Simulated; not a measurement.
Born–Oppenheimer molecular dynamics of F2H2Si (5 atoms, charge 0, multiplicity 1). It goes on from the last frame of an earlier run, with new velocities.

Level of theory: RKS PBE-D4/STO-3G.

```yaml
ensemble: NVT, Langevin thermostat
time_step: 0.5 fs
steps_asked: 100
set_temperature: 300 K
friction: 0.05 /fs
masses: H 2.014 u
seed: 429600
```

Frames 1 fs apart, positions in Å.

Velocities at 20.0 fs (Å/ps):

```
Si 5.68 -3.73 -1.00
F -0.98 1.37 3.93
H -6.53 -12.54 -6.29
F -5.65 3.74 1.18
H -3.36 4.16 -6.45
```

```xyz
5
Properties=species:S:1:pos:R:3 time_fs=20.0 energy_less_start_eV=-0.309 T=256
Si -0.204 -0.115 -0.025
F 0.614 0.120 1.396
H 0.891 -0.455 -1.136
F -1.057 1.206 -0.451
H -1.103 -1.405 0.164
5
Properties=species:S:1:pos:R:3 time_fs=21.0 energy_less_start_eV=-0.353 T=329
Si -0.199 -0.119 -0.026
F 0.613 0.121 1.400
H 0.883 -0.465 -1.138
F -1.063 1.209 -0.450
H -1.107 -1.394 0.158
5
Properties=species:S:1:pos:R:3 time_fs=22.0 energy_less_start_eV=-0.433 T=534
Si -0.193 -0.125 -0.029
F 0.612 0.120 1.405
H 0.867 -0.474 -1.128
F -1.070 1.213 -0.449
H -1.104 -1.376 0.154
5
Properties=species:S:1:pos:R:3 time_fs=23.0 energy_less_start_eV=-0.518 T=552
Si -0.188 -0.132 -0.033
F 0.611 0.120 1.409
H 0.849 -0.482 -1.111
F -1.076 1.216 -0.449
H -1.096 -1.347 0.149
5
Properties=species:S:1:pos:R:3 time_fs=24.0 energy_less_start_eV=-0.572 T=580
Si -0.182 -0.138 -0.036
F 0.610 0.119 1.412
H 0.826 -0.489 -1.093
F -1.080 1.219 -0.450
H -1.089 -1.315 0.146
5
Properties=species:S:1:pos:R:3 time_fs=25.0 energy_less_start_eV=-0.579 T=621
Si -0.175 -0.144 -0.040
F 0.608 0.118 1.413
H 0.803 -0.493 -1.071
F -1.083 1.220 -0.451
H -1.079 -1.283 0.144
5
Properties=species:S:1:pos:R:3 time_fs=26.0 energy_less_start_eV=-0.526 T=596
Si -0.169 -0.151 -0.044
F 0.608 0.117 1.415
H 0.782 -0.496 -1.047
F -1.085 1.221 -0.452
H -1.070 -1.249 0.136
5
Properties=species:S:1:pos:R:3 time_fs=27.0 energy_less_start_eV=-0.433 T=396
Si -0.163 -0.158 -0.049
F 0.607 0.115 1.415
H 0.772 -0.500 -1.030
F -1.087 1.222 -0.452
H -1.065 -1.219 0.132
5
Properties=species:S:1:pos:R:3 time_fs=28.0 energy_less_start_eV=-0.347 T=239
Si -0.158 -0.164 -0.054
F 0.607 0.113 1.415
H 0.769 -0.509 -1.017
F -1.087 1.222 -0.450
H -1.063 -1.199 0.126
5
Properties=species:S:1:pos:R:3 time_fs=29.0 energy_less_start_eV=-0.295 T=200
Si -0.153 -0.168 -0.059
F 0.608 0.111 1.415
H 0.769 -0.522 -1.014
F -1.085 1.223 -0.448
H -1.065 -1.184 0.120
5
Properties=species:S:1:pos:R:3 time_fs=30.0 energy_less_start_eV=-0.317 T=184
Si -0.149 -0.170 -0.063
F 0.609 0.110 1.415
H 0.777 -0.532 -1.023
F -1.081 1.222 -0.445
H -1.073 -1.180 0.112
5
Properties=species:S:1:pos:R:3 time_fs=31.0 energy_less_start_eV=-0.390 T=292
Si -0.145 -0.171 -0.065
F 0.609 0.110 1.415
H 0.788 -0.537 -1.043
F -1.079 1.221 -0.441
H -1.087 -1.188 0.102
```

Of the whole run (50 fs, mean temperature of the second half 277 K): A run of 0.05 ps of so small a system gives no equilibrium averages. Limits of this set-up: minimal basis.

Run time: 41 s on 1 thread of Intel(R) Xeon(R) Platinum 8488C (Sapphire Rapids) (shared host), peak memory 0.091 GiB.
